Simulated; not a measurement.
The input (input.yaml):

```yaml
crystal:
  periodic: [false, false, false]
  atoms:
    - { symbol: B, position_ang: [-2.04198, 0.85127, -1.38275] }
    - { symbol: Al, position_ang: [-0.15925, 0.75599, -0.6562] }
    - { symbol: Si, position_ang: [0.92243, -0.71813, 0.9533] }
    - { symbol: H, position_ang: [-3.15527, 0.73791, -1.708] }
    - { symbol: H, position_ang: [0.88922, 1.77816, -1.26596] }
    - { symbol: H, position_ang: [0.98719, -0.28128, 2.36889] }
    - { symbol: H, position_ang: [2.32458, -1.09021, 0.64373] }
    - { symbol: H, position_ang: [0.23307, -2.03371, 1.04699] }
magnetization:
  spin_polarized: true
  initial_magnetization: 1
basis:
  gaussian: { orbitals: def2-SVP }
hamiltonian:
  xc: r2scan
  dispersion: d4
relax:
  f_tol: 0.02
  max_steps: 50
```

Command:

```bash
$ dft run input.yaml --threads 2 --pin off --max-ram 3072MiB --backend cpu --events-out ev --progress --plain --runs-dir out
```

Hardware: 2 threads of Arm Neoverse V1 (shared host).

**Question.** Roughly how long does this run take, and how much memory?

**Answer.** 66 s, with a peak of 0.21 GiB, for 15 ionic steps.
